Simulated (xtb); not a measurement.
xtb input (GFN-FF):

```bash
xtb mol.xyz --gfnff --opt tight --chrg 0 --uhf 0
```
mol.xyz:
```
2

C     -0.00000000    -0.00000000    -1.11416072
S      0.00000000     0.00000000     0.41781027
```

Output:

```
           -------------------------------------------------
          |                Calculation Setup                |
           -------------------------------------------------

          ==================== Thresholds ====================
          CN  :   150.00000
          rep :   500.00000
          disp:  2500.00000
          HB1 :   250.00000
          HB2 :   450.00000

          Pauling EN used:
          Z : 6  EN :  2.55
          Z :16  EN :  2.58
          electric field strengths (au): 0.000

           -------------------------------------------------
          |           Force Field Initialization            |
           -------------------------------------------------

          distances ...
          ----------------------------------------
          generating topology and atomic info file ...
          pair mat ...
          computing topology distances matrix with Floyd-Warshall algo ...
          making topology EEQ charges ...
          #fragments for EEQ constrain: 1
          ----------------------------------------
          generating topology and atomic info file ...
          pair mat ...
          computing topology distances matrix with Floyd-Warshall algo ...
          making topology EEQ charges ...
          #fragments for EEQ constrain: 1
          rings ...
          # BATM   0
          # H in HB   0
          doing iterative Hueckel for 1 subsystem(s) ...

  atom   neighbors  erfCN metchar sp-hybrid imet pi  qest     coordinates
    1  C       1    0.98   0.00         1    0    1   0.001   -0.000000   -0.000000   -2.105459
    2  S       1    0.98   0.00         1    0    1  -0.001    0.000000    0.000000    0.789547

          #atoms :   2
          #bonds :   1
          #angl  :   0
          #tors  :   0
          #nmol  :   1
          #optfrag :   1
           -------------------------------------------------
          |                   G F N - F F                   |
          |          A general generic force-field          |
          |                  Version 1.0.3                  |
           -------------------------------------------------
          Number of HB bonds (bound hydrogen)     0
          Number of HB bonds (unbound hydrogen)   0
          Number of XB bonds                      0

 E+G (total)                   0 d,  0 h,  0 min,  0.000 sec
 distance/D3 list               ...        0 min,  0.000 sec (  0.778%)
 non bonded repulsion           ...        0 min,  0.000 sec (  6.784%)
[...]

........................................................................
.............................. CYCLE    5 ..............................
........................................................................
     iter. time                 ...        0 min,  0.000 sec
 * total energy  :    -0.3472637 Eh     change       -0.2179095E-07 Eh
   gradient norm :     0.0001423 Eh/α   predicted    -0.2854652E-07 (  31.00%)
   displ. norm   :     0.0000974 α      lambda       -0.1057062E-07
   maximum displ.:     0.0000974 α      in ANC's #1, #1, #1, ...

   *** GEOMETRY OPTIMIZATION CONVERGED AFTER 5 ITERATIONS ***

------------------------------------------------------------------------
 total energy gain   :        -0.0043774 Eh       -2.7469 kcal/mol
 total RMSD          :         0.0569740 a0        0.0301 Å
 total power (kW/mol):        -2.2985894 (step)********** (real)
------------------------------------------------------------------------

 ANCopt (total)                0 d,  0 h,  0 min,  0.001 sec
 optimizer setup                ...        0 min,  0.000 sec ( 10.847%)
 model hessian                  ...        0 min,  0.000 sec (  2.346%)
 ANC generation                 ...        0 min,  0.000 sec ( 10.401%)
 coordinate transformation      ...        0 min,  0.000 sec (  3.126%)
 single point calculation       ...        0 min,  0.000 sec ( 14.885%)
 optimization log               ...        0 min,  0.000 sec ( 18.457%)
 hessian update                 ...        0 min,  0.000 sec (  1.303%)
 rational function              ...        0 min,  0.000 sec ( 14.718%)

================
 final structure:
================
2
 xtb: 6.7.1
C            0.00000000000000       -0.00000000000000       -1.08401139982668
S            0.00000000000000        0.00000000000000        0.38766094982668
Note: The following floating-point exceptions are signalling: IEEE_DIVIDE_BY_ZERO IEEE_UNDERFLOW_FLAG IEEE_DENORMAL
normal termination of xtb

 Bond Distances (Angstroems)
 ---------------------------
C1-S2=1.4717         S2-C1=1.4717
 S  C  Rav=1.4717 sigma=0.0000  Rmin=1.4717  Rmax=1.4717     1

 selected bond angles (degree)
 --------------------

 selected dihedral angles (degree)
 ---------------------------------

           -------------------------------------------------
          |                Final Singlepoint                |
           -------------------------------------------------
         :::::::::::::::::::::::::::::::::::::::::::::::::::::
         ::                     SUMMARY                     ::
         :::::::::::::::::::::::::::::::::::::::::::::::::::::
         :: total energy              -0.347263731410 Eh    ::
         :: gradient norm              0.000142260620 Eh/a0 ::
         ::.................................................::
         :: bond energy               -0.370398104353 Eh    ::
         :: angle energy               0.000000000000 Eh    ::
         :: torsion energy             0.000000000000 Eh    ::
         :: repulsion energy           0.023541272271 Eh    ::
         :: electrostat energy        -0.000000091769 Eh    ::
         :: dispersion energy         -0.000406807560 Eh    ::
         :: HB energy                  0.000000000000 Eh    ::
         :: XB energy                  0.000000000000 Eh    ::
         :: bonded atm energy          0.000000000000 Eh    ::
         :: external energy            0.000000000000 Eh    ::
         :: add. restraining           0.000000000000 Eh    ::
         :: total charge               0.000000000000 e     ::
         :::::::::::::::::::::::::::::::::::::::::::::::::::::

           -------------------------------------------------
          |                Property Printout                |
           -------------------------------------------------

molecular dipole:
                 x           y           z       tot (Debye)
 q only:        0.000      -0.000      -0.001       0.004
           -------------------------------------------------
          |                Geometry Summary                 |
           -------------------------------------------------

      molecular mass/u    :       44.0755233
   center of mass at/Å    :        0.0000000      -0.0000000      -0.0133750
  moments of inertia/u·Å² :        0.0000000E+00   0.1892443E+02   0.1892443E+02
rotational constants/cm⁻¹ :             Infinity   0.8907867E+00   0.8907867E+00

 * 1 selected distances

     #   Z          #   Z                                           value/Å
     0   0          0   0                                         0.0000000 (max)

 * 0 distinct bonds (by element types)

   Z      Z             #   av. dist./Å        max./Å        min./Å

optimized geometry written to: xtbopt.xyz

           -------------------------------------------------
          | TOTAL ENERGY               -0.347263731410 Eh   |
          | GRADIENT NORM               0.000142260620 Eh/α |
           -------------------------------------------------
########################################################################
[WARNING] Runtime exception occurred
-1- gfnff_setup: Could not read topology file.
########################################################################

------------------------------------------------------------------------
------------------------------------------------------------------------
 total:
 SCF:
 ANC optimizer:
```
